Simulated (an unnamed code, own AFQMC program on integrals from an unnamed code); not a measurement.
# B3H+ (doublet): quantum Monte Carlo beside coupled cluster, cc-pVDZ, part 2 of 2

unnamed code, Gaussian basis, and an in-house AFQMC program on its integrals; all values are calculated; cc-pVDZ, frozen cores.

## (13) Phaseless AFQMC, CISD trial on UHF

It reads the integrals that the CCSD(T) run on this determinant wrote.

Run with:

```
$ afqmc ham --method phaseless --trial cisd --walkers 60 --populations 1 --least-time 40 --time-step 0.005 --steps-per-block 50 --equilibration-blocks 28 --max-blocks 300 --target-error 0.00036 --factor-cut 1e-05 --start spin_pure --seed 6705 --release-times 0.24,0.51,0.99,1.62,2.4 --release-step 0.03 --release-every 4 --taylor-order 6
```

What it wrote:

```text
orbitals 44  electrons 5 4  factors 366 of 441
reference energy -74.08105907 Eh
CCSD correlation -0.22508413 Eh in 18 cycles, weight of the determinant in the CISD state 0.7087
energy of the start -74.273444 Eh
 block  time / (1/Eh)  mean weight  energy / Eh
     1     0.250  1.0013  -74.287109
     2     0.500  0.9998  -74.296691
     3     0.750  1.0000  -74.300391
     4     1.000  1.0006  -74.307568
     5     1.250  1.0003  -74.311734
     6     1.500  0.9997  -74.317950
     7     1.750  0.9987  -74.333033
     8     2.000  1.0006  -74.330097
     9     2.250  1.0030  -74.323467
    10     2.500  0.9979  -74.325677
    17     4.250  1.0005  -74.319114
    25     6.250  0.9996  -74.320357
    33     8.250  0.9994  -74.322824
    41    10.250  0.9991  -74.339722
    49    12.250  1.0003  -74.333708
    57    14.250  1.0022  -74.317393
    65    16.250  1.0016  -74.312620
    73    18.250  0.9993  -74.334065
    81    20.250  0.9977  -74.324268
    89    22.250  0.9967  -74.326681
    97    24.250  1.0011  -74.317037
   105    26.250  1.0005  -74.323547
   113    28.250  1.0005  -74.320489
   121    30.250  0.9984  -74.326111
   129    32.250  0.9999  -74.315791
   137    34.250  1.0015  -74.314704
   145    36.250  1.0018  -74.326676
   153    38.250  0.9989  -74.322375
   161    40.250  0.9998  -74.325799
   169    42.250  0.9997  -74.324385
   177    44.250  1.0015  -74.319588
   185    46.250  0.9991  -74.315606
   193    48.250  1.0011  -74.321179
   201    50.250  0.9986  -74.315736
   209    52.250  0.9990  -74.309412
   217    54.250  0.9995  -74.324967
   225    56.250  1.0002  -74.314064
   233    58.250  1.0010  -74.310159
   241    60.250  1.0022  -74.341365
   249    62.250  0.9987  -74.321802
   257    64.250  0.9978  -74.328811
   265    66.250  1.0008  -74.324686
   273    68.250  0.9997  -74.318584
   281    70.250  1.0001  -74.325331
   289    72.250  0.9996  -74.327006
   297    74.250  1.0002  -74.322010
   305    76.250  0.9980  -74.331723
   313    78.250  0.9998  -74.316047
   321    80.250  1.0009  -74.326783
blocks merged  error / Eh  count
     1  0.000480  300
     2  0.000587  150
     4  0.000694  75
     8  0.000898  37
    16  0.001078  18
    32  0.001334  9
released: time / (1/Eh)  energy / Eh  error  mean overlap
  0.24  -74.322364  0.000938  0.9960
  0.51  -74.322652  0.000864  1.0002
  0.99  -74.322115  0.001005  1.0195
  1.62  -74.326066  0.001153  0.9971
  2.40  -74.326405  0.001733  1.0118
energy -74.321453 +/- 0.001078 Eh
```

Energy -2022.3898 ± 0.0293 eV. Caveats: constraint bias not in the error; error above the target. The error still grows with block length (0.0244 to 0.0363 eV), so the bar may be too small.

## (14) Phaseless AFQMC, single-determinant trial on UHF

It reads the integrals that the CCSD(T) run on this determinant wrote.

Run with:

```
$ afqmc ham --method phaseless --trial hf --walkers 120 --populations 1 --least-time 40 --time-step 0.005 --steps-per-block 20 --equilibration-blocks 112 --max-blocks 600 --target-error 0.00108 --factor-cut 1e-05 --start spin_pure --seed 7998 --taylor-order 6
```

What it wrote:

```text
orbitals 44  electrons 5 4  factors 366 of 441
reference energy -74.08105907 Eh
CCSD correlation -0.22508413 Eh in 18 cycles, weight of the determinant in the CISD state 0.7087
energy of the start -74.092870 Eh
 block  time / (1/Eh)  mean weight  energy / Eh
     1     0.100  1.0021  -74.129263
     2     0.200  1.0023  -74.160019
     3     0.300  1.0010  -74.177882
     4     0.400  1.0004  -74.197690
     5     0.500  1.0022  -74.212014
     6     0.600  1.0013  -74.225929
     7     0.700  1.0006  -74.240355
     8     0.800  1.0000  -74.240913
     9     0.900  1.0013  -74.252815
    10     1.000  1.0010  -74.254653
    18     1.800  1.0007  -74.295477
    35     3.500  1.0003  -74.307494
    52     5.200  1.0001  -74.299868
    69     6.900  1.0006  -74.345537
    86     8.600  0.9987  -74.327849
   103    10.300  1.0000  -74.303125
   120    12.000  0.9999  -74.290823
   137    13.700  1.0008  -74.305713
   154    15.400  0.9987  -74.287088
   171    17.100  0.9999  -74.315903
   188    18.800  1.0009  -74.309979
   205    20.500  1.0008  -74.291196
   222    22.200  0.9995  -74.327535
   239    23.900  0.9981  -74.306909
   256    25.600  0.9992  -74.379684
   273    27.300  1.0025  -74.326410
   290    29.000  1.0009  -74.322309
   307    30.700  0.9988  -74.335364
   324    32.400  0.9998  -74.328815
   341    34.100  0.9993  -74.342826
   358    35.800  0.9999  -74.289075
   375    37.500  1.0007  -74.305478
   392    39.200  1.0012  -74.277746
   409    40.900  1.0003  -74.303519
   426    42.600  1.0005  -74.321045
   443    44.300  0.9991  -74.376796
   460    46.000  0.9989  -74.354305
   477    47.700  1.0015  -74.316839
   494    49.400  1.0020  -74.308976
   511    51.100  0.9997  -74.360633
   528    52.800  1.0002  -74.302478
   545    54.500  0.9999  -74.328202
   562    56.200  1.0000  -74.280619
   579    57.900  0.9996  -74.299150
   596    59.600  1.0001  -74.300312
   613    61.300  1.0004  -74.312603
   630    63.000  1.0005  -74.300716
   647    64.700  0.9996  -74.352208
   664    66.400  1.0004  -74.310201
   681    68.100  1.0011  -74.351040
   698    69.800  0.9993  -74.319395
blocks merged  error / Eh  count
     1  0.000980  600
     2  0.001332  300
     4  0.001773  150
     8  0.002304  75
    16  0.002986  37
    32  0.003412  18
    64  0.003613  9
energy -74.317014 +/- 0.003412 Eh
```

Energy -2022.2690 ± 0.0928 eV. The run doesn't count as converged. Caveats: constraint bias not in the error; error above the target.

## (15) AFQMC on the ladder

On the UHF determinant, counted from CCSDT(Q) (a yardstick, not exact):

| level | energy (eV) | from CCSDT(Q) (meV) | statistical error (meV) |
| --- | --- | --- | --- |
| HF | -2015.8483 | +6667.9 |  |
| MP2 | -2020.6089 | +1907.3 |  |
| CCSD | -2021.9732 | +543.0 |  |
| CCSD(T) | -2022.3836 | +132.6 |  |
| CCSDT(Q) | -2022.5162 | 0.0 |  |
| Phaseless AFQMC, CISD trial, step 0.005, 60 walkers | -2022.3898 | +126.4 | 29.3 |

The functionals' totals stand on their own zeros and serve differences with other points: PBE -2025.748 eV; r2SCAN -2027.692 eV; PBE0 -2026.043 eV; B3LYP -2029.261 eV; wB97M-V -2028.024 eV; B2PLYP -2026.583 eV.

## (16) Results

The summary covers parts 1 to 2.

| quantity | value |
| --- | --- |
| CCSD(T) on UHF from CCSDT(Q) | +132.6 meV |
| Phaseless AFQMC, CISD trial on UHF from CCSDT(Q) | +126.4 ± 29.3 meV |

What this shows: On UHF the phaseless walk with the CISD trial lies +126.4 meV from CCSDT(Q), 4 times its error bar. Error bars are statistical and leave out the constraint, the time step and what remains of the start.
